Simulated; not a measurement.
A run for the program: R-CCSD(T)/aug-cc-pVDZ on CH4O (SMILES CO) with ghost functions.

Input:
```yaml
crystal:
  periodic: [false, false, false]
  atoms:
    - {symbol: C, position_ang: [0.31074965, -0.56004906, 0.25018440]}
    - {symbol: O, position_ang: [-0.37327765, 0.62179877, 0.66300075]}
    - {symbol: H, position_ang: [0.85708018, -0.40363939, -0.68452736]}
    - {symbol: H, position_ang: [-0.45096744, -1.31991489, 0.08286835]}
    - {symbol: H, position_ang: [1.00265746, -0.91502922, 1.01962444]}
    - {symbol: H, position_ang: [0.27898971, 1.31903466, 0.78971361]}
basis:
  gaussian:
    orbitals: aug-cc-pVDZ
    ghost_atoms:
      - {symbol: C, position_ang: [-0.45707402, 0.21757143, 3.35706712]}
      - {symbol: O, position_ang: [0.69881734, 0.02069105, 3.62106779]}
      - {symbol: H, position_ang: [-0.90936007, 1.22533182, 3.40618659]}
      - {symbol: H, position_ang: [-1.14492098, -0.59830255, 3.07091892]}
magnetization: {spin_polarized: false}
correlation: {method: ccsd_t, electrons: outside_noble_gas}
scf: {lower_state_search: off}
```

### Question
Give the final energy of this run.

### Answer
-115.4565 hartree (reference determinant -115.0617, T1 diagnostic 0.011).

### Question
How many basis functions does it have, and what does it roughly cost on one machine?

### Answer
146 functions; very roughly 20 core-seconds.
